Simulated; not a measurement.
Diamond-structure Ge, treated with HSE06-D3(BJ) (PAW).

Numerical settings: plane-wave cutoff 460 eV, 8×8×8 k mesh, Fermi–Dirac smearing 0.01 eV, scalar-relativistic PAW data made under PBE.

Properties against volume:

| V (Å³/atom) | P (GPa) | direct gap at Γ (eV) |
|---|---|---|
| 21.078 | 4.57 | 1.608 |
| 21.632 | 2.12 | 1.329 |
| 22.038 | 0.53 | 1.130 |
| 22.974 | -2.52 | 0.693 |
| 23.296 | -3.41 | 0.548 |

At the equilibrium volume the fundamental gap (0.87 eV on the SCF mesh) is indirect, not Γ–Γ. At the two largest volumes in the table the direct gap at Γ is itself the fundamental gap on that mesh.

Spin–orbit coupling is not included.

The program is an electronic-structure code.
